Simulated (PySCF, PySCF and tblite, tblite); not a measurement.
# C6H12: conformers and averaged spectra, part 2 of 2

PySCF and tblite. Atoms count from 0. Earlier steps stand in the parts before.

## (8) Shieldings, conformer 1: OPBE/pcSseg-1 in benzene

The job: settings as JSON, then the geometry in Å.

```
{"job": {"xc": "OPBE", "basis": "pcSseg-1", "solvent": "benzene", "kind": "nmr", "pop": false}, "charge": 0, "multiplicity": 1}
C      2.109343    -0.303729     0.320620
C      0.744389    -0.068846    -0.308365
C     -0.274014    -1.166444     0.000351
C     -1.608408    -0.532107    -0.388053
C     -1.456676     0.962100    -0.049498
C      0.041586     1.189374     0.212062
H      2.779286     0.524425     0.099472
H      2.554495    -1.218462    -0.064938
H      2.020286    -0.394539     1.401462
H      0.859567     0.008277    -1.394743
H     -0.077418    -2.089045    -0.544434
H     -0.256323    -1.387152     1.069332
H     -1.774288    -0.658178    -1.458960
H     -2.447939    -0.988031     0.135194
H     -2.044751     1.226228     0.829088
H     -1.808182     1.579452    -0.875943
H      0.226677     1.283302     1.283495
H      0.410449     2.093472    -0.270735
```

The program printed:

```text
coarse grid: 13960 points
cycle   1  E = -235.6337173571  dE =  3.203e-01  |g| = 5.584e-01  |ddm| = 3.615e+00
cycle   2  E = -235.5128904470  dE =  1.208e-01  |g| = 8.826e-01  |ddm| = 1.558e+00
cycle   3  E = -235.7258808674  dE = -2.130e-01  |g| = 7.219e-02  |ddm| = 9.831e-01
cycle   4  E = -235.7269225878  dE = -1.042e-03  |g| = 2.569e-02  |ddm| = 8.700e-02
cycle   5  E = -235.7270702265  dE = -1.476e-04  |g| = 6.516e-03  |ddm| = 2.496e-02
cycle   6  E = -235.7270803222  dE = -1.010e-05  |g| = 7.281e-04  |ddm| = 6.344e-03
cycle   7  E = -235.7270804437  dE = -1.215e-07  |g| = 2.872e-04  |ddm| = 1.345e-03
final grid: 131712 points
cycle   8  E = -235.7414290907  dE = -1.683e-04  |g| = 1.174e-02  |ddm| = 6.412e-02
cycle   9  E = -235.7413740724  dE =  5.502e-05  |g| = 1.878e-02  |ddm| = 3.100e-02
cycle  10  E = -235.7414673193  dE = -9.325e-05  |g| = 1.014e-03  |ddm| = 1.835e-02
cycle  11  E = -235.7414675296  dE = -2.103e-07  |g| = 3.954e-04  |ddm| = 1.209e-03
cycle  12  E = -235.7414675659  dE = -3.630e-08  |g| = 8.344e-05  |ddm| = 3.570e-04
cycle  13  E = -235.7414675675  dE = -1.660e-09  |g| = 1.071e-05  |ddm| = 9.662e-05
cycle  14  E = -235.7414675676  dE = -2.507e-11  |g| = 4.782e-06  |ddm| = 1.899e-05
converged SCF energy = -235.7414675676

GIAO shielding tensors (ppm)
atom      isotropic    diamagn.    paramagn.     s11        s22        s33       span
  0 C      166.562     245.577     -79.015    149.167    161.987    188.532     39.366
  1 C      147.616     247.930    -100.314    125.319    154.703    162.828     37.509
  2 C      148.612     248.197     -99.585    123.537    151.321    170.976     47.439
  3 C      158.361     247.815     -89.454    130.000    169.875    175.209     45.209
  4 C      160.724     247.430     -86.706    129.645    174.495    178.032     48.387
  5 C      150.919     247.987     -97.068    122.179    154.546    176.033     53.854
  6 H       30.343      29.039       1.304     25.706     27.941     37.382     11.676
  7 H       30.331      29.083       1.248     25.701     27.908     37.384     11.682
  8 H       31.082      29.962       1.120     27.463     29.207     36.576      9.113
  9 H       29.867      32.815      -2.948     26.396     28.160     35.044      8.648
 10 H       29.907      31.302      -1.395     25.481     28.054     36.187     10.707
 11 H       30.637      31.905      -1.269     26.320     29.804     35.786      9.466
 12 H       29.946      30.528      -0.582     24.958     28.024     36.854     11.895
 13 H       29.826      29.807       0.019     25.085     27.496     36.896     11.811
 14 H       29.855      29.951      -0.096     24.795     27.943     36.826     12.031
 15 H       29.831      29.965      -0.134     24.658     27.952     36.882     12.224
 16 H       30.533      31.798      -1.265     25.603     30.155     35.842     10.238
 17 H       29.791      31.191      -1.400     25.240     28.192     35.941     10.701
```

Run time: 13 s. Hardware: 1 thread of Arm Neoverse V2, shared host; peak memory 0.88 GiB.

Key values: HOMO -7.25 eV, LUMO 0.90 eV; dipole 0.08 D.

## (9) Shieldings, conformer 2: OPBE/pcSseg-1 in benzene

The job: settings as JSON, then the geometry in Å.

```
{"job": {"xc": "OPBE", "basis": "pcSseg-1", "solvent": "benzene", "kind": "nmr", "pop": false}, "charge": 0, "multiplicity": 1}
C      1.746543    -0.190653    -0.580879
C      0.804266     0.372493     0.478282
C     -0.249291     1.301499    -0.129901
C     -1.335810     0.365513    -0.673800
C     -1.211512    -0.941007     0.132517
C     -0.056151    -0.720583     1.116980
H      1.190518    -0.718384    -1.350605
H      2.453436    -0.884160    -0.129724
H      2.310238     0.611882    -1.052376
H      1.400460     0.894658     1.232417
H     -0.663710     1.938854     0.652970
H      0.164826     1.944496    -0.905554
H     -2.325018     0.810057    -0.569316
H     -1.175017     0.175017    -1.735020
H     -0.990080    -1.778030    -0.529872
H     -2.135643    -1.177756     0.658804
H      0.506665    -1.634940     1.301081
H     -0.443480    -0.362635     2.072338
```

The program printed:

```text
coarse grid: 13960 points
cycle   1  E = -235.6303121972  dE =  3.214e-01  |g| = 5.632e-01  |ddm| = 3.600e+00
cycle   2  E = -235.4941262136  dE =  1.362e-01  |g| = 9.216e-01  |ddm| = 1.580e+00
cycle   3  E = -235.7232417569  dE = -2.291e-01  |g| = 7.442e-02  |ddm| = 1.011e+00
cycle   4  E = -235.7243650365  dE = -1.123e-03  |g| = 2.257e-02  |ddm| = 8.989e-02
cycle   5  E = -235.7244699848  dE = -1.049e-04  |g| = 8.195e-03  |ddm| = 2.359e-02
cycle   6  E = -235.7244859422  dE = -1.596e-05  |g| = 9.840e-04  |ddm| = 7.699e-03
cycle   7  E = -235.7244861551  dE = -2.129e-07  |g| = 4.469e-04  |ddm| = 1.807e-03
final grid: 131712 points
cycle   8  E = -235.7391957056  dE = -1.777e-04  |g| = 1.230e-02  |ddm| = 6.078e-02
cycle   9  E = -235.7391309230  dE =  6.478e-05  |g| = 2.018e-02  |ddm| = 3.293e-02
cycle  10  E = -235.7392375770  dE = -1.067e-04  |g| = 1.055e-03  |ddm| = 1.952e-02
cycle  11  E = -235.7392378083  dE = -2.313e-07  |g| = 3.886e-04  |ddm| = 1.422e-03
cycle  12  E = -235.7392378400  dE = -3.173e-08  |g| = 1.348e-04  |ddm| = 3.785e-04
cycle  13  E = -235.7392378444  dE = -4.381e-09  |g| = 1.761e-05  |ddm| = 1.424e-04
cycle  14  E = -235.7392378444  dE = -7.395e-11  |g| = 6.341e-06  |ddm| = 3.176e-05
converged SCF energy = -235.7392378444

GIAO shielding tensors (ppm)
atom      isotropic    diamagn.    paramagn.     s11        s22        s33       span
  0 C      167.257     248.062     -80.805    142.565    170.310    188.897     46.333
  1 C      148.832     247.185     -98.353    129.027    156.280    161.188     32.161
  2 C      151.828     247.656     -95.827    125.953    155.535    173.996     48.043
  3 C      162.560     247.154     -84.594    131.345    173.484    182.852     51.506
  4 C      162.569     247.150     -84.582    131.354    173.514    182.837     51.483
  5 C      151.833     247.654     -95.821    125.944    155.542    174.014     48.070
  6 H       30.721      30.930      -0.209     26.114     30.527     35.521      9.408
  7 H       30.827      29.976       0.851     26.148     28.329     38.005     11.857
  8 H       30.829      29.977       0.852     26.149     28.330     38.008     11.859
  9 H       29.447      32.073      -2.626     25.216     26.978     36.147     10.931
 10 H       29.918      31.191      -1.273     24.840     27.811     37.102     12.262
 11 H       30.166      31.121      -0.955     26.040     27.982     36.476     10.436
 12 H       29.888      29.713       0.175     24.686     27.820     37.158     12.472
 13 H       29.800      30.368      -0.568     25.608     27.330     36.461     10.853
 14 H       29.799      30.365      -0.566     25.604     27.330     36.463     10.859
 15 H       29.887      29.712       0.175     24.683     27.821     37.157     12.475
 16 H       30.164      31.118      -0.954     26.036     27.982     36.473     10.436
 17 H       29.916      31.190      -1.274     24.836     27.812     37.101     12.264
```

Wall time 14 s (1 thread of Arm Neoverse V2, shared host); peak memory 0.88 GiB.

In short: HOMO -7.16 eV, LUMO 0.80 eV; dipole 0.06 D.

## (10) Boltzmann average: properties at OPBE/pcSseg-1 in benzene

The job: settings as JSON, then the geometry in Å.

```
{"job": {"study": "conf", "smiles": "CC1CCCC1", "search": {"seed": 3060, "n_embed": 60, "ff_keep": 14, "window": 3.0, "nmax": 10, "temps": [200, 250, 298.15, 350, 400], "t_ref": 298.15, "order": 0.002}, "level": {"nmr": {"xc": "OPBE", "basis": "pcSseg-1", "solvent": "benzene"}, "change": "OPBE/pcSseg-1; solvent benzene", "top": 4}, "kind": "conf"}, "charge": 0, "multiplicity": 1}
C      2.109343    -0.303729     0.320620
C      0.744389    -0.068846    -0.308365
C     -0.274014    -1.166444     0.000351
C     -1.608408    -0.532107    -0.388053
C     -1.456676     0.962100    -0.049498
C      0.041586     1.189374     0.212062
H      2.779286     0.524425     0.099472
H      2.554495    -1.218462    -0.064938
H      2.020286    -0.394539     1.401462
H      0.859567     0.008277    -1.394743
H     -0.077418    -2.089045    -0.544434
H     -0.256323    -1.387152     1.069332
H     -1.774288    -0.658178    -1.458960
H     -2.447939    -0.988031     0.135194
H     -2.044751     1.226228     0.829088
H     -1.808182     1.579452    -0.875943
H      0.226677     1.283302     1.283495
H      0.410449     2.093472    -0.270735
```

The program printed:

```text
conformer  sym    E(xTB)   E(DFT)   G(298.15 K)  weight  dipole/D
    1     C1      0.000    0.000    0.000   0.8976    0.077
    2     Cs      0.392    0.215    1.286   0.1024    0.060

mean shielding (ppm) by class
class atoms           200 K      250 K   298.15 K      350 K      400 K
  0 C  0            166.617    166.626    166.633    166.639    166.643
  1 C  1            147.713    147.729    147.741     147.75    147.758
  2 C  2,5           149.93    149.957    149.977    149.993    150.006
  3 C  3,4          159.783    159.823    159.852    159.876    159.894
  4 H  6,7,8         30.602     30.604     30.606     30.608     30.609
  5 H  9             29.833     29.828     29.824      29.82     29.818
  6 H  10,17         29.855     29.855     29.856     29.857     29.857
  7 H  11,16         30.552     30.546     30.542     30.539     30.536
  8 H  12,15         29.888     29.888     29.888     29.888     29.888
  9 H  13,14         29.837     29.836     29.836     29.836     29.836
```

Wall time 27 s (1 thread of Arm Neoverse V2, shared host). This counts the runs that the step sums up.

Against the first level, at 298 K (shifts, ppm; largest changes first):

```tsv
atoms	wB97X-D/pcSseg-1 in chloroform	OPBE/pcSseg-1 in benzene	change
C3, C4	27.3	28.0	+0.8
C0	22.0	21.3	-0.7
C2, C5	38.3	37.9	-0.4
C1	39.9	40.2	+0.2
H9	1.63	1.83	+0.21
H11, H16	0.99	1.12	+0.12
H12, H15	1.67	1.77	+0.10
H13, H14	1.73	1.82	+0.10
H10, H17	1.73	1.80	+0.07
H6, H7, H8	1.06	1.05	-0.01
```

Weights: from B3LYP/def2-SVP in chloroform energies 1: 96 %, 2: 4 %; from OPBE/pcSseg-1 in benzene energies 1: 90 %, 2: 10 % (with a dispersion term where the level has one and the same thermal terms, so they don't follow from the SCF energies alone). Times: 56 s and 27 s.

## (11) Outcome

What follows sums up all 2 parts.

```
                                            quantity                                                value
                                          conformers  2; the first in weight is no. 1 (C1), 96 % at 298 K
                             root-mean-square dipole                                               0.09 D
averaged ¹³C shifts (wB97X-D/pcSseg-1 in chloroform)                           39.9, 38.3, 27.3, 22.0 ppm
 averaged ¹H shifts (wB97X-D/pcSseg-1 in chloroform)               1.73, 1.73, 1.67, 1.63, 1.06, 0.99 ppm
```

In words: Conformer 1 leads with 96 % at 298 K, and its share goes from 98 % at 200 K to 94 % at 400 K. Against 3 measured ¹³C shifts the average misses by 3.5 ppm, the leading conformer alone by 3.6 ppm. Vibration is missing from the shifts, so part of that gap is not the functional's. Going from wB97X-D/pcSseg-1 in chloroform to OPBE/pcSseg-1 in benzene moves C3 most, by 0.8 ppm; the energies behind both averages, dispersion terms included where typed, rank the same conformer first.
